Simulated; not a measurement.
One change: `CC(=S)CF` becomes `CNC(C)=S`.

PBE0-D4/def2-TZVP geometries, multiplicity 1. Each molecule was computed in one conformer, which needn't be the lowest.

```csv
property,`CC(=S)CF`
HOMO–LUMO gap (B3LYP/def2-TZVPP) / eV,4.02
size of the dipole moment (ωB97M-V/def2-TZVPP) / D,1.01
LUMO energy (ωB97M-V/def2-TZVPP) / eV,-0.05
LUMO energy (PBE0/def2-TZVPP) / eV,-2.20
HOMO energy (PBE/def2-TZVPP) / eV,-5.41
LUMO energy (B3LYP/def2-TZVPP) / eV,-2.40
```

Problem. Give the same properties after the change, and the shifts. (An estimate is asked.)

Solution. Computed: 
```tsv
property	`CNC(C)=S`	shift
HOMO–LUMO gap (B3LYP/def2-TZVPP) / eV	4.78	0.76
size of the dipole moment (ωB97M-V/def2-TZVPP) / D	4.97	3.96
LUMO energy (ωB97M-V/def2-TZVPP) / eV	1.44	1.49
LUMO energy (PBE0/def2-TZVPP) / eV	-0.67	1.53
HOMO energy (PBE/def2-TZVPP) / eV	-4.71	0.70
LUMO energy (B3LYP/def2-TZVPP) / eV	-0.88	1.52
```

With PBE0 the HOMO rises by 0.76 eV and the LUMO rises by 1.53 eV, so the gap widens by about 0.77 eV. PBE moves the HOMO by 0.70 eV and ωB97M-V by 0.78 eV. Dipoles are sizes alone; their direction can turn.

B3LYP here is the variant with VWN-RPA as its local correlation; programs differ in this.

Positive LUMOs are unbound, so they and the gaps depend on the basis.

Wall times of runs on species here (10 to 12 atoms): PBE0-D4/def2-TZVPP single point (2 runs), 2.2 to 3.3 s each; B97M-V/def2-TZVPP single point, 7.5 s; PBE0-D4/def2-TZVP relaxation (2 runs), 23 to 34 s each; PBE0-D4/def2-TZVP vibrational analysis, 2.3 min. They ran on 4 threads of Arm Neoverse V1 or Arm Neoverse V2 (where recorded). Some hosts were shared with other jobs. The program was a development build.
